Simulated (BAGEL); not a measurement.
# C4H8O2 (1,4-dioxane): levels of theory compared

Aim: a comparison of 3 runs (B3LYP/6-31G*, PBE0/6-31G*, RI-MP2/6-31G*) of C4H8O2 (1,4-dioxane). 

Program for the calculation: BAGEL 1.2.2.

**1. The system as given**

The species is C4H8O2 (14 atoms), meant as a singlet with charge 0. SMILES: `C1COCCO1`. The shape is that of a PBE0-D4/def2-TZVP optimisation. The six-membered ring is boat-like, not the chair, which as a rule lies lower.

Bond lengths: C1–C2 1.509 Å, C2–O3 1.415 Å, O3–C4 1.415 Å, C4–C5 1.509 Å, C1–O6 1.415 Å, C5–O6 1.415 Å, C1–H7 1.099 Å, C1–H8 1.093 Å, C2–H9 1.099 Å, C2–H10 1.093 Å, C4–H11 1.093 Å, C4–H12 1.099 Å, C5–H13 1.099 Å, C5–H14 1.093 Å. Some angles: C1–C2–O3 111.8°, C2–C1–O6 111.8°, C2–O3–C4 113.2°, O3–C4–C5 111.8°, C4–C5–O6 111.8°, C1–O6–C5 113.2°, C1–C2–H9 109.6°, C1–C2–H10 110.1°, O3–C2–H9 110.2°, O3–C2–H10 107.4°.

**2. A single-point energy at B3LYP/6-31G(d) (density fitting with cc-pvqz-jkfit, spherical functions) (run 1)**

The input, dft.json:

```json
{ "bagel": [

{
  "title": "molecule",
  "basis": "6-31gs.json",
  "df_basis": "cc-pvqz-jkfit",
  "angstrom": true,
  "geometry": [
    { "atom": "C", "xyz": [   -0.755110,    0.429840,    1.042560 ] },
    { "atom": "C", "xyz": [    0.745370,    0.276440,    1.099920 ] },
    { "atom": "O", "xyz": [    1.198590,   -0.767220,    0.258360 ] },
    { "atom": "C", "xyz": [    0.360900,   -0.984650,   -0.861440 ] },
    { "atom": "C", "xyz": [   -0.351150,    0.278370,   -1.281020 ] },
    { "atom": "O", "xyz": [   -1.198450,    0.767440,   -0.258360 ] },
    { "atom": "H", "xyz": [   -1.233510,   -0.501870,    1.375790 ] },
    { "atom": "H", "xyz": [   -1.077050,    1.229830,    1.714480 ] },
    { "atom": "H", "xyz": [    1.223490,    1.225060,    0.817880 ] },
    { "atom": "H", "xyz": [    1.059510,    0.033660,    2.118500 ] },
    { "atom": "H", "xyz": [    0.993260,   -1.347710,   -1.675930 ] },
    { "atom": "H", "xyz": [   -0.377950,   -1.766340,   -0.635500 ] },
    { "atom": "H", "xyz": [    0.387970,    1.043080,   -1.558370 ] },
    { "atom": "H", "xyz": [   -0.975870,    0.084070,   -2.156860 ] }
  ]
},
{ "title": "ks", "xc_func": "b3lyp" },
{ "title": "print", "file": "orbitals.molden", "orbitals": true }

]}
```

The basis set 6-31G* is read from a file made from the Basis Set Exchange's data (not shown).

Run with:

```bash
BAGEL_NUM_THREADS=1 BAGEL dft.json > dft.out
```

The program printed:

```text
* using 1 threads per process

  ===============================================================
  ===============================================================

  *** Geometry ***

  { "atom" : "C", "xyz" : [     -1.426951,      0.812280,      1.970153 ] },
  { "atom" : "C", "xyz" : [      1.408545,      0.522396,      2.078548 ] },
  { "atom" : "O", "xyz" : [      2.265007,     -1.449836,      0.488230 ] },
  { "atom" : "C", "xyz" : [      0.682002,     -1.860719,     -1.627886 ] },
  { "atom" : "C", "xyz" : [     -0.663577,      0.526043,     -2.420777 ] },
  { "atom" : "O", "xyz" : [     -2.264742,      1.450251,     -0.488230 ] },
[... 6 lines of this table left out ...]
  { "atom" : "H", "xyz" : [      0.733157,      1.971136,     -2.944893 ] },
  { "atom" : "H", "xyz" : [     -1.844127,      0.158869,     -4.075875 ] },

  Number of auxiliary basis functions:     1044

  Since a DF basis is specified, we compute 2- and 3-index integrals:
    o Being stored without compression. Storage requirement is 0.084 GB

  Number of basis functions:      100
  Number of electrons      :       48

    * METHOD: MOLECULE                             1.63

  *** Kohn-Sham DFT ***

    * Removing 31690 points whose weight is below 1.00e-10
    * Grid points: 176994

  === Nuclear Repulsion ===
   265.6810315094

       - DIIS with orbital gradients will be used.

  === KS iteration (b3lyp / 6-31gs.json) ===
      0       -265.36382185          0.14840029           0.99
      1       -252.18879352          0.12511069           0.98
      2       -267.95645626          0.19078902           0.97
      3       -293.49575780          0.13207726           0.98
      4       -298.70355500          0.11208245           0.98
      5       -301.70840857          0.09200467           0.97
[... 14 lines of this table left out ...]
     20       -307.64154696          0.00000001           0.98
     21       -307.64154696          0.00000000           0.97
    * SCF iteration converged.

    * Permanent dipole moment:
           (    0.000090,     0.000180,     0.000037) a.u.

    * METHOD: KS                                  23.22

    * METHOD: PRINT                                0.02

  ===============================================================
```

Run time: 25 s. Hardware: 1 thread of Arm Neoverse V1, shared host; peak memory 0.82 GiB.

**3. A single-point energy at PBE0/6-31G(d) (density fitting with cc-pvqz-jkfit, spherical functions) (run 2)**

The input, calc.json:

```json
{ "bagel" : [

{
  "title" : "molecule",
  "basis" : "6-31gs.json",
  "df_basis" : "cc-pvqz-jkfit",
  "angstrom" : true,
  "geometry" : [
    { "atom" : "C", "xyz" : [      -0.755110,       0.429840,       1.042560 ] },
    { "atom" : "C", "xyz" : [       0.745370,       0.276440,       1.099920 ] },
    { "atom" : "O", "xyz" : [       1.198590,      -0.767220,       0.258360 ] },
    { "atom" : "C", "xyz" : [       0.360900,      -0.984650,      -0.861440 ] },
    { "atom" : "C", "xyz" : [      -0.351150,       0.278370,      -1.281020 ] },
    { "atom" : "O", "xyz" : [      -1.198450,       0.767440,      -0.258360 ] },
    { "atom" : "H", "xyz" : [      -1.233510,      -0.501870,       1.375790 ] },
    { "atom" : "H", "xyz" : [      -1.077050,       1.229830,       1.714480 ] },
    { "atom" : "H", "xyz" : [       1.223490,       1.225060,       0.817880 ] },
    { "atom" : "H", "xyz" : [       1.059510,       0.033660,       2.118500 ] },
    { "atom" : "H", "xyz" : [       0.993260,      -1.347710,      -1.675930 ] },
    { "atom" : "H", "xyz" : [      -0.377950,      -1.766340,      -0.635500 ] },
    { "atom" : "H", "xyz" : [       0.387970,       1.043080,      -1.558370 ] },
    { "atom" : "H", "xyz" : [      -0.975870,       0.084070,      -2.156860 ] }
  ]
},

{ "title" : "ks", "xc_func" : "pbe0" },

{ "title" : "print", "file" : "orbitals.molden", "orbitals" : true }

]}
```

The basis set 6-31G* is read from a file made from the Basis Set Exchange's data (not shown).

Run with:

```bash
BAGEL_NUM_THREADS=1 BAGEL calc.json > calc.out
```

The program printed:

```text
* using 1 threads per process

  ===============================================================
  ===============================================================

  *** Geometry ***

  { "atom" : "C", "xyz" : [     -1.426951,      0.812280,      1.970153 ] },
  { "atom" : "C", "xyz" : [      1.408545,      0.522396,      2.078548 ] },
  { "atom" : "O", "xyz" : [      2.265007,     -1.449836,      0.488230 ] },
  { "atom" : "C", "xyz" : [      0.682002,     -1.860719,     -1.627886 ] },
  { "atom" : "C", "xyz" : [     -0.663577,      0.526043,     -2.420777 ] },
  { "atom" : "O", "xyz" : [     -2.264742,      1.450251,     -0.488230 ] },
[... 6 lines of this table left out ...]
  { "atom" : "H", "xyz" : [      0.733157,      1.971136,     -2.944893 ] },
  { "atom" : "H", "xyz" : [     -1.844127,      0.158869,     -4.075875 ] },

  Number of auxiliary basis functions:     1044

  Since a DF basis is specified, we compute 2- and 3-index integrals:
    o Being stored without compression. Storage requirement is 0.084 GB

  Number of basis functions:      100
  Number of electrons      :       48

    * METHOD: MOLECULE                             1.62

  *** Kohn-Sham DFT ***

    * Removing 31690 points whose weight is below 1.00e-10
    * Grid points: 176994

  === Nuclear Repulsion ===
   265.6810315094

       - DIIS with orbital gradients will be used.

  === KS iteration (pbe0 / 6-31gs.json) ===
      0       -264.97976323          0.14807801           0.96
      1       -251.80363228          0.12589125           0.96
      2       -268.64879187          0.18934719           0.96
      3       -294.65788654          0.12702628           0.95
      4       -299.83346230          0.10297202           0.97
      5       -303.37081083          0.07505044           0.96
[... 13 lines of this table left out ...]
     19       -307.29537963          0.00000001           0.96
     20       -307.29537963          0.00000000           0.94
    * SCF iteration converged.

    * Permanent dipole moment:
           (    0.000088,     0.000180,     0.000033) a.u.

    * METHOD: KS                                  21.66

    * METHOD: PRINT                                0.02

  ===============================================================
```

Wall time 24 s (1 thread of Arm Neoverse V1, shared host); peak memory 0.82 GiB.

**4. A single-point energy at RI-MP2/6-31G(d) (density fitting with cc-pvqz-jkfit, spherical functions) (run 3)**

The input, mp2.json:

```json
{ "bagel": [

{
  "title": "molecule",
  "basis": "6-31gs.json",
  "df_basis": "cc-pvqz-jkfit",
  "angstrom": true,
  "geometry": [
    { "atom": "C", "xyz": [   -0.755110,    0.429840,    1.042560 ] },
    { "atom": "C", "xyz": [    0.745370,    0.276440,    1.099920 ] },
    { "atom": "O", "xyz": [    1.198590,   -0.767220,    0.258360 ] },
    { "atom": "C", "xyz": [    0.360900,   -0.984650,   -0.861440 ] },
    { "atom": "C", "xyz": [   -0.351150,    0.278370,   -1.281020 ] },
    { "atom": "O", "xyz": [   -1.198450,    0.767440,   -0.258360 ] },
    { "atom": "H", "xyz": [   -1.233510,   -0.501870,    1.375790 ] },
    { "atom": "H", "xyz": [   -1.077050,    1.229830,    1.714480 ] },
    { "atom": "H", "xyz": [    1.223490,    1.225060,    0.817880 ] },
    { "atom": "H", "xyz": [    1.059510,    0.033660,    2.118500 ] },
    { "atom": "H", "xyz": [    0.993260,   -1.347710,   -1.675930 ] },
    { "atom": "H", "xyz": [   -0.377950,   -1.766340,   -0.635500 ] },
    { "atom": "H", "xyz": [    0.387970,    1.043080,   -1.558370 ] },
    { "atom": "H", "xyz": [   -0.975870,    0.084070,   -2.156860 ] }
  ]
},
{
  "title": "hf"
},
{
  "title": "mp2",
  "ncore": 6
}

]}
```

The basis set 6-31G* is read from a file made from the Basis Set Exchange's data (not shown).

Run with:

```bash
BAGEL_NUM_THREADS=1 BAGEL mp2.json > mp2.out
```

The program printed:

```text
* using 1 threads per process

  ===============================================================
  ===============================================================

  *** Geometry ***

  { "atom" : "C", "xyz" : [     -1.426951,      0.812280,      1.970153 ] },
  { "atom" : "C", "xyz" : [      1.408545,      0.522396,      2.078548 ] },
  { "atom" : "O", "xyz" : [      2.265007,     -1.449836,      0.488230 ] },
[... 10 lines of this table left out ...]
  { "atom" : "H", "xyz" : [     -1.844127,      0.158869,     -4.075875 ] },

  Number of auxiliary basis functions:     1044

  Since a DF basis is specified, we compute 2- and 3-index integrals:
    o Being stored without compression. Storage requirement is 0.084 GB

  Number of basis functions:      100
  Number of electrons      :       48

    * METHOD: MOLECULE                             1.61

  *** RHF ***

  === Nuclear Repulsion ===
   265.6810315094

      * DIIS with orbital gradients will be used.

  === RHF iteration (6-31gs.json) ===
      0       -305.58734246          0.01678175           0.33
      1       -305.74824767          0.00971257           0.32
      2       -305.80894233          0.00185029           0.33
[... 9 lines of this table left out ...]
     12       -305.81183673          0.00000000           0.33
    * SCF iteration converged.

    * Permanent dipole moment:
           (    0.000127,     0.000232,     0.000032) a.u.

    * METHOD: HF                                   4.87

  *** RHF ***

  === Nuclear Repulsion ===
   265.6810315094

      * DIIS with orbital gradients will be used.

  === RHF iteration (6-31gs.json) ===
      0       -305.81183673          0.00000000           0.31
    * SCF iteration converged.

    * Permanent dipole moment:
           (    0.000127,     0.000232,     0.000032) a.u.

  === DF-MP2 calculation ===

    * freezing 6 orbitals
    * 3-index integral transformation done
    * assembly done

      MP2 correlation energy:   -0.8575186021      0.28

      MP2 total energy:       -306.6693553274

    * METHOD: MP2                                  0.97

  ===============================================================
```

It took 7.8 s on 1 thread of Arm Neoverse V1, shared host; peak memory 0.28 GiB.

**5. Overview of the runs**

```tsv
run	level	frozen core orbitals	energy (Eh)	dipole moment (D)	HOMO energy (eV)	LUMO energy (eV)	wall time
1	B3LYP/6-31G* (density fitting with cc-pvqz-jkfit, spherical functions)	–	-307.641547	0.00	-6.62	2.41	25 s
2	PBE0/6-31G* (density fitting with cc-pvqz-jkfit, spherical functions)	–	-307.295380	0.00	-6.89	2.75	24 s
3	RI-MP2/6-31G* (density fitting with cc-pvqz-jkfit, spherical functions)	6	-306.669355	–	–	–	7.8 s
```

**6. What came out**

```
                                          quantity          value
                               run 3: total energy  -306.66936 Eh
run 3: correlation energy (6 core orbitals frozen)     -857.5 mEh
```

**Reading.** Totals of different functionals can't be ranked against each other. All runs together took 57 s, the longest 25 s.
